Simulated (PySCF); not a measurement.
Gas-phase reaction: 2 CH₃CO (acetyl) + 2 CH₃ → 2 HCHO (formaldehyde) + C₄H₈ (1-butene)

Energies from PySCF (xtb for GFN2), thermal terms from the rigid-rotor harmonic-oscillator model, ideal gas at 1 bar. Table values come from the NASA 1993 polynomials. S°(298 K) at PBE0/def2-TZVP differs from the NASA 1993 table for C₄H₈ (1-butene) (-15 J/mol/K); whether the harmonic model or the table's entry is off was not settled. † marks an energy on the PBE0/def2-TZVP geometry and frequencies; other levels use their own. MP2 freezes the core. 6-31G* has spherical d functions here. Open shells (unrestricted): CH₃CO (acetyl) (multiplicity 2), CH₃ (multiplicity 2); the rest are closed-shell singlets. GFN2 has no spin-polarisation term. B3LYP is the form with VWN-RPA correlation. MP2 isn't extrapolated to the basis-set limit; its ΔH°(298 K) is -490.4 kJ in def2-SVP and -501.8 kJ in def2-TZVPP. The harmonic model lacks anharmonicity and excited electronic states, which grow with temperature; levels with a mode under 35 cm⁻¹ are left out. Internal rotation in CH₃CO (acetyl), C₄H₈ (1-butene) is treated as a harmonic vibration of one conformer, which makes the entropy rough. The table's entry may be an old estimate for CH₃CO (acetyl) (not checked at source).

ΔH° and ΔS° at 298 K: table -466 kJ, -176 J/K; B3LYP/6-31G* -454 kJ, -198 J/K; GFN2-xTB -695 kJ, -198 J/K; HF/def2-TZVP† -283 kJ, -196 J/K; MP2/def2-SVP† -490 kJ, -196 J/K; MP2/def2-TZVPP† -502 kJ, -196 J/K.

Task: With the heat capacities included, give log10 K at 600, 800, 1600, 2000, 2500 K for each.

Result: 
```tsv
T (K)	table	B3LYP/6-31G*	GFN2-xTB	HF/def2-TZVP†	MP2/def2-SVP†	MP2/def2-TZVPP†
600	31.2	28.9	49.9	14.1	32.2	33.2
800	21.0	18.9	34.6	7.8	21.4	22.1
1600	5.7	3.8	11.7	-1.6	5.1	5.5
2000	2.7	0.8	7.2	-3.5	1.9	2.2
2500	0.3	-1.5	3.6	-4.9	-0.6	-0.3
```
Ten kJ in ΔG° is worth 0.87 decades in K at 600 K and 0.21 at 2500 K. Holding ΔH° and ΔS° at their 298 K values would give 0.5 (table), -0.9 (B3LYP/6-31G*), 4.2 (GFN2-xTB) at 2500 K.
